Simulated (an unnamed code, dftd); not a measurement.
System: CHF2, charge 0, doublet. CHF2 (SMILES F[CH]F, doublet).
B3LYP-D3(BJ)/def2-TZVP minimum from the unnamed code:
```xyz
4

C      0.0374     0.0032     0.5083
F     -0.0384     1.0965    -0.2444
F     -0.0849    -1.0976    -0.2269
H      0.8851    -0.0093     1.1920
```
Charge 0, spin multiplicity 2.

Property: enthalpy of formation at 298 K (by atomisation, with harmonic B3LYP-D3(BJ) thermal terms and the atoms' measured values of the G2/97 table; no spin-orbit terms), in kJ/mol. UHF or UKS for unpaired electrons; spin-orbit terms are left out. Correlated methods leave the cores frozen. Rows without X2C or -DK are non-relativistic. CBS(X,Y): correlation extrapolated as X^-3, Hartree-Fock from the larger set (Q,5: extrapolated as (X+1)exp(-9√X)). A bracket is a step between two methods taken in the basis named. The functionals are non-relativistic, so their misses hold any scalar relativity. 'core' is core correlation in cc-pwCVTZ, 'X2C' scalar relativity in cc-pVTZ-DK, both at CCSD(T). Where a partner has so few electrons that a lower coupled-cluster level is exact, that level stands in.

```
level                                                                            program  enthalpy of formation at 298 K (kJ/mol)  difference against the last row
------------------------------------------------------------------------  --------------  ---------------------------------------  -------------------------------
HF/cc-pVTZ                                                                       unnamed                                    189.1                            438.9
r2SCANh/def2-TZVPD                                                               unnamed                                   -252.9                             -3.1
CAM-B3LYP-D3(BJ)/def2-TZVPD                                              unnamed + dftd3                                   -268.0                            -18.2
wB97M-V/def2-TZVPD                                                               unnamed                                   -250.0                             -0.2
MP2/cc-pVQZ                                                                      unnamed                                   -287.3                            -37.5
CCSD/aug-cc-pVTZ                                                                 unnamed                                   -184.9                             64.9
CCSD(T)/CBS(aug-cc-pVTZ,aug-cc-pVQZ) + core + X2C                                unnamed                                   -250.0                             -0.2
CCSDT(Q)/aug-cc-pVDZ                                                             unnamed                                   -141.0                            108.8
CCSDT(Q)/cc-pVDZ                                                                 unnamed                                   -111.7                            138.1
CCSD(T)/CBS(cc-pVQZ,cc-pV5Z) + [CCSDT(Q) - CCSD(T)]/cc-pVDZ + core + X2C         unnamed                                   -249.8                              0.0
```
